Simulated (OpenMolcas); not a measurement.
**H3O+ (oxonium), step by step**

We compute the energy (HF/STO-3G), then a single-point energy (CASSCF(2,2)/STO-3G), then the energy (CASPT2(2,2)/STO-3G), then the energy (SC-NEVPT2(2,2)/STO-3G), then a single-point energy (MRCI(2,2)/STO-3G) of H3O+ (oxonium). 

Program for the calculation: OpenMolcas 26.06.

1 further run of the same task is left out (set aside as unsound or not needed).

### 1 Starting point

H3O+: 4 atoms, total charge +1, spin state singlet. SMILES: `[OH3+]`. The coordinates come from a PBE0-D4/def2-TZVP relaxation.

Bond lengths: O1–H2 0.978 Å, O1–H3 0.978 Å, O1–H4 0.978 Å. Angles: H2–O1–H3 113.0°, H2–O1–H4 113.0°, H3–O1–H4 113.0°.

### 2 The energy at HF/STO-3G (run 1)

step1.input

```
* H3O Hartree-Fock

&gateway
  baslib = $CurrDir
  coord
  4
  angstrom
  O        0.181970      -0.056700      -0.052760
  H        0.219060       0.918440       0.015140
  H       -0.408890      -0.368290      -0.767380
  H        0.007860      -0.493450       0.805020
  basis = STO-3G
  group = NoSym

&seward

&scf
  charge = 1
  prorbitals = 1 1
```

The basis set STO-3G is read from a file made from the Basis Set Exchange's data (not shown).

On the command line:

```console
$ export MOLCAS_MEM=1860
$ pymolcas step1.input > step1.log
```

Output, shortened:

```text
--- Start Module: gateway ---
[...]
--- Stop Module: gateway /rc=_RC_ALL_IS_WELL_ ---
--- Start Module: seward ---
[...]
      Basis functions            8
--- Stop Module: seward /rc=_RC_ALL_IS_WELL_ ---
--- Start Module: scf ---
[...]
       Convergence after   9 Iterations
[...]
::    Total SCF energy                                -75.3298265869
[...]
      Total spin, S                                     0.0000000000
[...]
      Total electronic charge=   10.000000
      Total            charge=    1.000000
[...]
      Dipole Moment (debye):
      Origin of the operator (angstrom)=    0.1434   -0.0447   -0.0416
                   X= -1.6842E+00               Y=  5.2490E-01               Z=  4.8829E-01           Total=  1.8305E+00
      Center of Charge (angstrom)
[...]
--- Stop Module: scf /rc=_RC_ALL_IS_WELL_ ---
[...]
```

It took 1.5 s on 1 thread of Arm Neoverse V1, shared host; peak memory 0.37 GiB.

### 3 The energy at CASSCF(2,2)/STO-3G (run 2)

step2.input

```
>>> EXPORT MOLCAS_PRINT=2

&gateway
 baslib = $CurrDir
 coord
 4
 angstrom
 O        0.181970      -0.056700      -0.052760
 H        0.219060       0.918440       0.015140
 H       -0.408890      -0.368290      -0.767380
 H        0.007860      -0.493450       0.805020
 basis = STO-3G
 group = NoSym

&seward

&rasscf
 fileorb = $CurrDir/step1.ScfOrb
 spin = 1
 nactel = 2 0 0
 inactive = 4
 ras2 = 2
 orblisting = Nothing
```

The basis set STO-3G is read from a file made from the Basis Set Exchange's data (not shown).

On the command line:

```console
$ export MOLCAS_MEM=1860
$ pymolcas step2.input > step2.log
```

Output, shortened:

```text
--- Start Module: gateway ---
[...]
      Basis functions            8
[...]
      Number of active orbitals                  2
[...]
      Spin quantum number                      0.0
[...]
      Active orbitals                            2
[...]
      Number of CSFs                             3
[...]
      Number of root(s) required                 1
[...]
      Convergence after  8 iterations
[...]
      printout of CI-coefficients larger than  0.05 for root  1
      energy=     -75.334535
      conf/sym  11     Coeff  Weight
             1  20   0.99891 0.99783
      Natural orbitals and occupation numbers for root  1
      sym 1:   1.995650   0.004350
      ************************************************************************************************************************
      *                                                    Final results                                                     *
[...]
::    RASSCF root number  1 Total energy:    -75.33453514
[...]
      Dipole Moment (debye):
      Origin of the operator (angstrom)=    0.1434   -0.0447   -0.0416
                   X= -1.6875E+00               Y=  5.2588E-01               Z=  4.8929E-01           Total=  1.8340E+00
      Center of Charge (angstrom)
[...]
```

Wall time 1.6 s (1 thread of Arm Neoverse V1, shared host); peak memory 0.37 GiB.

### 4 The energy at CASPT2(2,2)/STO-3G (run 3)

step3.input

```
&gateway
 baslib
 $CurrDir
 coord
 4
 angstrom
 O        0.181970      -0.056700      -0.052760
 H        0.219060       0.918440       0.015140
 H       -0.408890      -0.368290      -0.767380
 H        0.007860      -0.493450       0.805020
 basis
 STO-3G
 group
 NoSym

&seward

&rasscf
 fileorb
 $CurrDir/step2.RasOrb
 spin
 1
 nactel
 2 0 0
 inactive
 4
 ras2
 2
 orblisting
 Nothing

&caspt2
 imaginary
 0.1
 frozen
 1
```

The basis set STO-3G is read from a file made from the Basis Set Exchange's data (not shown).

On the command line:

```console
$ export MOLCAS_MEM=1860
$ pymolcas step3.input > step3.log
```

Output:

```text
--- Start Module: gateway ---

                                              &GATEWAY

                       available to each process: 1.9 GB of memory, 1 thread

 Basis Set     1 Label: O.STO-3G
 Basis set is read from library:.
 basistype.tbl is not found

 Basis Set     2 Label: H.STO-3G
 Basis set is read from library:.
 basistype.tbl is not found

++    Symmetry information:
      ---------------------

                    Character Table for C1

                             E
                    a        1  x, y, xy, Rz, z, xz, Ry, yz, Rx, I
--

++    Basis set information:
      ----------------------

      Basis set label: O.STO-3G.........

      Electronic valence basis set:
      ------------------
      Associated Effective Charge   8.000000 au
      Associated Actual Charge      8.000000 au
      Nuclear Model: Point charge

      Shell  nPrim  nBasis  Cartesian Spherical Contaminant
         s       6       2        X
         p       3       1        X

      Basis set label: H.STO-3G.........

      Electronic valence basis set:
      ------------------
      Associated Effective Charge   1.000000 au
      Associated Actual Charge      1.000000 au
      Nuclear Model: Point charge

      Shell  nPrim  nBasis  Cartesian Spherical Contaminant
         s       3       1        X
--

++    Molecular structure info:
      -------------------------

                    ************************************************
                    **** Cartesian Coordinates / bohr, angstrom ****
                    ************************************************

     Center  Label                x              y              z                     x              y              z
        1      O1               0.343873      -0.107147      -0.099702              0.181970      -0.056700      -0.052760
        2      H2               0.413963       1.735600       0.028610              0.219060       0.918440       0.015140
        3      H3              -0.772690      -0.695967      -1.450138             -0.408890      -0.368290      -0.767380
        4      H4               0.014853      -0.932485       1.521267              0.007860      -0.493450       0.805020

                    ***************************************
                    *    InterNuclear Distances / bohr    *
                    ***************************************

               1 O1            2 H2            3 H3            4 H4
    1 O1       0.000000
    2 H2       1.848539        0.000000
    3 H3       1.848540        3.083401        0.000000
    4 H4       1.848507        3.083179        3.083085        0.000000

                    *******************************************
                    *    InterNuclear Distances / angstrom    *
                    *******************************************

               1 O1            2 H2            3 H3            4 H4
    1 O1       0.000000
    2 H2       0.978205        0.000000
    3 H3       0.978205        1.631666        0.000000
    4 H4       0.978188        1.631548        1.631498        0.000000

                    **************************************
                    *    Valence Bond Angles / degree    *
                    **************************************
                          Atom centers                 Phi
                      2 H2       1 O1       3 H3       113.03
                      2 H2       1 O1       4 H4       113.01
                      3 H3       1 O1       4 H4       113.01
--

            Nuclear Potential Energy             13.95630736 au

--- Stop Module: gateway /rc=_RC_ALL_IS_WELL_ ---

--- Start Module: seward ---

                                              &SEWARD

                       available to each process: 1.9 GB of memory, 1 thread

               SEWARD will generate:
                  Multipole Moment integrals up to order  2
                  Kinetic Energy integrals
                  Nuclear Attraction integrals (point charge)
                  One-Electron Hamiltonian integrals
                  Velocity integrals
                  Orbital angular momentum around (  0.2710  -0.0844  -0.0786 )
                  Velocity quadrupole around (  0.2710  -0.0844  -0.0786 )
                  Two-Electron Repulsion integrals

                   Integrals are discarded if absolute value <: 1.00E-14
                   Integral cutoff threshold is set to       <: 1.00E-16

            Nuclear Potential Energy             13.95630736 au

      Basis set specifications :
      Symmetry species         a
      Basis functions            8

--- Stop Module: seward /rc=_RC_ALL_IS_WELL_ ---

--- Start Module: rasscf ---

                                              &RASSCF

                       available to each process: 1.9 GB of memory, 1 thread

      Header of the ONEINT file:
      --------------------------

      OrdInt status: non-squared

      Cartesian coordinates in angstrom:
      -----------------------------------------------------
      No.  Label        X            Y            Z
      -----------------------------------------------------
       1   O1         0.18197000  -0.05670000  -0.05276000
       2   H2         0.21906000   0.91844000   0.01514000
       3   H3        -0.40889000  -0.36829000  -0.76738000
       4   H4         0.00786000  -0.49345000   0.80502000
      -----------------------------------------------------
      Nuclear repulsion energy =   13.95630736

++    Wave function specifications:
      -----------------------------

      Number of closed shell electrons           8
      Number of electrons in active shells       2
      Max number of holes in RAS1 space          0
      Max nr of electrons in RAS3 space          0
      Number of inactive orbitals                4
      Number of active orbitals                  2
      Number of secondary orbitals               2
      Spin quantum number                      0.0
      State symmetry                             1
--

++    Orbital specifications:
      -----------------------

      Symmetry species                           1
                                                 a
      Frozen orbitals                            0
      Inactive orbitals                          4
      Active orbitals                            2
      RAS1 orbitals                              0
      RAS2 orbitals                              2
      RAS3 orbitals                              0
      Secondary orbitals                         2
      Deleted orbitals                           0
      Number of basis functions                  8
--

++    CI expansion specifications:
      ----------------------------

      Number of CSFs                             3
      Number of spin combinations                3
      Number of determinants                     4
      Number of root(s) required                 1
      Root chosen for geometry opt.              1
      CI root used                               1

      highest root included in the CI            1
      max. size of the explicit Hamiltonian      3
--

++    Optimization specifications:
      ----------------------------

      RASSCF algorithm: Conventional
      Maximum number of macro iterations       200
      Maximum number of SX iterations          100
      Threshold for RASSCF energy            1.000E-08
      Threshold for max MO rotation          1.000E-01
      Threshold for max BLB element          1.000E-04
      Level shift parameter                  5.000E-01
      Make Quasi-Newton update
--

      The MO-coefficients are taken from the file:
      step2.RasOrb
      Title: RASSCF average (pseudo-natural) orbitals

      Total molecular charge    1.00

      ************************************************************************************************************************
      *                                            Wave function control section                                             *
      ************************************************************************************************************************

                                         RASSCF iterations: Energy and convergence statistics
                                         ----------------------------------------------------

          iter iter root      energy       change     param      element    value   shift minimum  type update hh:mm:ss
 Nr of preliminary CI iterations:   1
        1   1    5    1   -75.33453514    0.00E+00   8.78E-04    2   6 1  1.15E-04*  0.00   0.00    SX    NO    0:00:00
        2   1    4    1   -75.33453519   -5.30E-08*  1.27E-03    2   6 1  5.01E-05   0.00   0.00    SX    NO    0:00:00
        3   1    4    1   -75.33453528   -9.28E-08* -1.83E-03    5   7 1 -2.55E-05   0.00   0.00    SX    NO    0:00:00
        4   1    5    1   -75.33453547   -1.90E-07* -2.63E-03    5   7 1 -3.67E-05   0.00   0.00    SX    NO    0:00:00
        5   1    5    1   -75.33453587   -3.94E-07* -3.91E-03    5   7 1 -5.27E-05   0.00   2.50    LS   YES    0:00:00
        6   1    5    1   -75.33453671   -8.45E-07* -5.77E-03    5   7 1 -7.63E-05   0.00   2.50    LS   YES    0:00:00
        7   1    5    1   -75.33453853   -1.81E-06* -1.75E-02    5   7 1 -1.11E-04*  0.00   2.50    QN   YES    0:00:00
        8   1    4    1   -75.33453511    3.41E-06* -1.75E-02    2   6 1  9.49E-06   0.00  -0.50    LS   YES    0:00:00
        9   1    5    1   -75.33453853   -3.41E-06* -2.45E-02    5   7 1 -1.10E-04*  0.00   2.50    LS   YES    0:00:00
       10   1    5    1   -75.33455367   -1.51E-05* -3.87E-02    5   7 1 -2.49E-04*  0.00   2.50    QN   YES    0:00:00
       11   1    4    1   -75.33453528    1.84E-05* -3.66E-02    5   7 1 -2.33E-05   0.00  -0.50    LS   YES    0:00:00
       12   1    5    1   -75.33455189   -1.66E-05* -4.77E-02    5   7 1 -2.38E-04*  0.00   2.50    LS   YES    0:00:00
       13   1    5    1   -75.33461254   -6.07E-05* -7.24E-02    5   7 1 -4.75E-04*  0.00   2.50    QN   YES    0:00:00
       14   1    5    1   -75.33453759    7.50E-05* -6.30E-02    5   7 1 -8.73E-05   0.00  -0.50    LS   YES    0:00:00
       15   1    5    1   -75.33459700   -5.94E-05* -7.50E-02    5   7 1 -4.31E-04*  0.00   2.50    LS   YES    0:00:00
       16   1    6    1   -75.33476241   -1.65E-04* -1.11E-01*   5   7 1 -7.15E-04*  0.00   2.50    QN   YES    0:00:00
       17   1    5    1   -75.33455255    2.10E-04* -8.81E-02    5   7 1 -2.17E-04*  0.00  -0.50    LS   YES    0:00:00
       18   1    6    1   -75.33470104   -1.48E-04* -9.67E-02    5   7 1 -6.38E-04*  0.00   2.50    LS   YES    0:00:00
       19   1    6    1   -75.33501535   -3.14E-04* -1.44E-01*   4   5 1 -9.12E-04*  0.00   2.50    QN   YES    0:00:00
       20   1    5    1   -75.33459886    4.16E-04* -1.06E-01*   4   5 1 -3.91E-04*  0.00  -0.50    LS   YES    0:00:00
       21   1    6    1   -75.33487132   -2.72E-04* -1.09E-01*   4   5 1 -8.01E-04*  0.00   2.50    LS   YES    0:00:00
       22   1    6    1   -75.33533839   -4.67E-04* -1.64E-01*   4   5 1 -1.06E-03*  0.00   2.50    QN   YES    0:00:00
       23   1    6    1   -75.33469038    6.48E-04* -1.14E-01*   4   7 1 -6.58E-04*  0.00  -0.50    LS   YES    0:00:00
       24   1    6    1   -75.33509276   -4.02E-04* -1.13E-01*   4   5 1 -9.60E-04*  0.00   2.50    LS   YES    0:00:00
       25   1    7    1   -75.33569514   -6.02E-04* -1.60E-01*   5   8 1  1.14E-03*  0.00   2.50    QN   YES    0:00:00
       26   1    6    1   -75.33485998    8.35E-04* -1.08E-01*   4   7 1 -9.51E-04*  0.00  -0.50    LS   YES    0:00:00
       27   1    6    1   -75.33536349   -5.04E-04* -1.05E-01*   4   5 1 -1.07E-03*  0.00   2.50    LS   YES    0:00:00
[... 160 lines of this table left out ...]
      188   1    8    1   -75.33931666    1.93E-03* -1.40E-01*   4   6 1 -5.35E-03*  0.00  -0.50    LS   YES    0:00:00
      189   1    8    1   -75.34022362   -9.07E-04* -1.21E-01*   4   6 1 -7.55E-03*  0.00   2.50    LS   YES    0:00:00
      190   1    9    1   -75.34123301   -1.01E-03* -2.57E-01*   4   6 1 -9.89E-03*  0.00   2.50    QN   YES    0:00:00
      191   1    8    1   -75.33932327    1.91E-03* -1.39E-01*   4   6 1 -5.31E-03*  0.00  -0.50    LS   YES    0:00:00
      192   1    8    1   -75.34022081   -8.98E-04* -1.20E-01*   4   6 1 -7.51E-03*  0.00   2.50    LS   YES    0:00:00
      193   1    9    1   -75.34122086   -1.00E-03* -2.56E-01*   4   6 1 -9.86E-03*  0.00   2.50    QN   YES    0:00:00
      194   1    8    1   -75.33932993    1.89E-03* -1.38E-01*   4   6 1 -5.27E-03*  0.00  -0.50    LS   YES    0:00:00
      195   1    8    1   -75.34021804   -8.88E-04* -1.20E-01*   4   6 1 -7.48E-03*  0.00   2.50    LS   YES    0:00:00
      196   1    9    1   -75.34120879   -9.91E-04* -2.54E-01*   4   6 1 -9.83E-03*  0.00   2.50    QN   YES    0:00:00
      197   1    8    1   -75.33933664    1.87E-03* -1.37E-01*   4   6 1 -5.23E-03*  0.00  -0.50    LS   YES    0:00:00
      198   1    8    1   -75.34021533   -8.79E-04* -1.19E-01*   4   6 1 -7.44E-03*  0.00   2.50    LS   YES    0:00:00
      199   1    9    1   -75.34119679   -9.81E-04* -2.53E-01*   4   6 1 -9.79E-03*  0.00   2.50    QN   YES    0:00:00
      200   1    8    1   -75.33934341    1.85E-03* -1.37E-01*   4   6 1 -5.20E-03*  0.00  -0.50    LS   YES    0:00:00
      No convergence after200 iterations
      201   1    8    1   -75.34021267   -8.69E-04* -1.37E-01*   4   6 1 -7.40E-03*  0.00  -0.50    LS   YES    0:00:00

      ************************************************************************************************************************
                                                      Wave function printout:
                       occupation of active orbitals, and spin coupling of open shells (u,d: Spin up or down)
      ************************************************************************************************************************

      Note: transformation to natural orbitals
      has been made, which may change the order of the CSFs.

      printout of CI-coefficients larger than  0.05 for root  1
      energy=     -75.340213
      conf/sym  11     Coeff  Weight
             1  20   0.99738 0.99476
             3  02  -0.07239 0.00524

      Natural orbitals and occupation numbers for root  1
      sym 1:   1.989518   0.010482

      ************************************************************************************************************************
      *                                                    Final results                                                     *
      ************************************************************************************************************************

++    Final optimization conditions:
      ------------------------------

      Average CI energy                             -75.34021267
      RASSCF energy for state  1                    -75.34021267
      Super-CI energy                                -0.00028265
      RASSCF energy change                           -0.00086926
      Max change in MO coefficients               1.576E-01
      Max non-diagonal density matrix element    -1.367E-01
      Maximum BLB matrix element                 -7.404E-03
      (orbital pair   4,   6 in symmetry   1)
      Norm of electronic gradient            1.432E-02
--

      Final state energy(ies):
      ------------------------

::    RASSCF root number  1 Total energy:    -75.34021267
      Von Neumann Entropy (Root   1) =  0.04725

      Mulliken population analysis for root number:  1
      -----------------------------------------------

++    Molecular charges:
      ------------------

      Mulliken charges per centre
      ---------------------------

                O1      H2      H3      H4
      Total    8.2460  0.5829  0.5932  0.5780

      N-E     -0.2460  0.4171  0.4068  0.4220

      Total electronic charge=   10.000000

      Total            charge=    1.000000
--

      Expectation values of various properties for root number:  1
      -----------------------------------------------------------

++    Molecular properties:
      ---------------------

      Charge (e):
                      =    1.0000
      Dipole Moment (debye):
      Origin of the operator (angstrom)=    0.1434   -0.0447   -0.0416
                   X= -1.6527E+00               Y=  5.2876E-01               Z=  5.3577E-01           Total=  1.8160E+00
      Center of Charge (angstrom)
                     X=   -0.20068293               Y=    0.06540263               Z=    0.06996826
      Quadrupole Moment (debye*angstrom):
      Origin of the operator (angstrom)=    0.1434   -0.0447   -0.0416
                  XX= -5.2764E+00              XY=  7.9619E-01              XZ=  7.2540E-01              YY= -2.9300E+00
                  YZ= -2.5646E-01              ZZ= -2.9037E+00
      In traceless form (debye*angstrom)
                  XX= -2.3595E+00              XY=  1.1943E+00              XZ=  1.0881E+00              YY=  1.1600E+00
                  YZ= -3.8469E-01              ZZ=  1.1995E+00
--

      Average orbitals are written to the RASORB file
      Natural orbitals for root   1 are written to the RASORB.1 file
      Spin density orbitals for root   1 are written to the SPDORB.1 file

--- Stop Module: rasscf /rc=_RC_NOT_CONVERGED_ ---
--- Module rasscf spent 4 seconds ---

.#######################.
.# Convergence problem #.
.#######################.

    Timing: Wall=4.98 User=3.96 System=0.99
```

It took 5.4 s on 1 thread of Arm Neoverse V1, shared host; peak memory 0.37 GiB.

No converged result was reached.

(Part 1 of 3 ends here.)
